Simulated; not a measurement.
C4H7NO can be A, `C=C(C=N)OC`, or B, `C/C=N/C(C)=O`.

Gas-phase electronic energies from the program, PBE0-D4/def2-TZVP geometries. CCSD(T)/CBS is the MP2 limit (def2-TZVPP, def2-QZVPP) plus CCSD(T) − MP2 in def2-TZVPP, frozen cores. Functionals use def2-TZVPP. B3LYP here is the variant with VWN-RPA as its local correlation; programs differ in this. One conformer a species, not always the lowest.

(1) Which is lower in electronic energy at CCSD(T)/CBS, and by how much? (Estimate.)

(2) Give E(B) − E(A) in kJ/mol with CCSD(T)/def2-SVP, LDA (SPW92), PBE0-D4, r2SCAN-D4, MP2/def2-TZVPP, B3LYP, PBE-D4. (Best estimate.)

(3) Does the order hold for the free energy at 298.15 K (harmonic terms from PBE0-D4)? (Best estimate.)

Largest T1 diagnostic: 0.015.

Answers

(1) Computed: B, by 121.9 kJ/mol.

(2) The calculation gave: CCSD(T)/def2-SVP -136.7, LDA (SPW92) -128.9, PBE0-D4 -132.3, r2SCAN-D4 -133.0, MP2/def2-TZVPP -128.8, B3LYP -129.9, PBE-D4 -132.0. None reverses the order clearly.

(3) Computed: Yes: G(B) − G(A) = -127.3 kJ/mol, for one conformer each. Modes under 60 cm⁻¹, often nearly free rotors, make the harmonic entropy too high.

At CCSD(T), def2-SVP lies −14.8 kJ/mol from the extrapolated value and def2-TZVPP −0.7 kJ/mol. In def2-TZVPP, CCSD(T) changes the Hartree–Fock value by +13.7 kJ/mol (the triples alone add +1.4 kJ/mol) and MP2 changes it by +7.5 kJ/mol.

Wall times of runs on species here (13 atoms): PBE-D4/def2-TZVPP single point (2 runs), 2.7 to 3.1 s each; r2SCAN-D4/def2-TZVPP single point (2 runs), 5 to 6 s each; PBE0-D4/def2-TZVP relaxation (2 runs), 50 to 52 s each; CCSD(T)/def2-TZVPP single point (2 runs), 5.3 to 6.1 min each. They ran on 4 threads of Arm Neoverse V1. The hosts were shared, and the program was a development build.
